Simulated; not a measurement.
## Which is lower?

Two relaxed structures of CH₃NS₂, closed shell (PBE0-D4/def2-TZVP; forces vanish, vibrations not checked).

A:

N1  (-1.596, 0.631, 0.322)
C2  (1.551, -0.740, -0.256)
S3  (1.797, -0.529, 1.261)
S4  (1.310, -0.951, -1.767)
H5  (-1.581, -0.120, 1.000)
H6  (-1.000, 1.365, 0.685)
H7  (-2.540, 0.996, 0.299)
(Å)

B:

```xyz
7
angstrom
N -0.8265 0.5462 0.5668
C 0.1939 -0.1986 0.1181
S 1.0690 -1.2120 1.0648
S 0.4799 0.0425 -1.6059
H -1.0686 0.4787 1.5403
H -1.3519 1.1619 -0.0298
H 1.5041 -0.8188 -1.6544
```

Computed with an electronic-structure code (basis: def2-TZVPP); correlated methods freeze the cores. B3LYP uses VWN-RPA correlation.

Which structure is lower at CCSD(T), and by how much? (An estimate is asked for; the value comes from the calculation.)

By the calculation: A, by 11.6 kJ/mol (electronic energy, against the other). By their contacts, A is a complex of CS₂ + NH₃ and B is CH₃NS₂ ([NH2][C]([S])[SH]).

Do the other methods give the same order? (A judgement: the text doesn't fix the answer.)

By the calculation: Not all: PBE-D4, PBE0-D4, wB97M-V, HF, CCSD give the other order.

```tsv
method	E(B) − E(A) (kJ/mol)
PBE-D4	-2.0
r2SCAN-D4	1.2
PBE0-D4	-18.6
B3LYP-D4	4.9
wB97M-V	-12.3
HF	-15.8
MP2	24.8
CCSD	-0.3
CCSD(T)	11.6
```

T1 diagnostic: at most 0.017.

Labels in which every atom is bracketed show which atoms are joined, not bond orders.

For scale, one of the runs: CCSD(T)/def2-TZVPP, 188 basis functions, launched by `dft run in.yaml --threads 2 --pin off --events-out ev --progress --plain --max-ram 4352MiB`. The run took 37 s on 2 CPU threads of an AMD EPYC 7B13 (shared host), with 1.9 GiB of host memory at its peak.
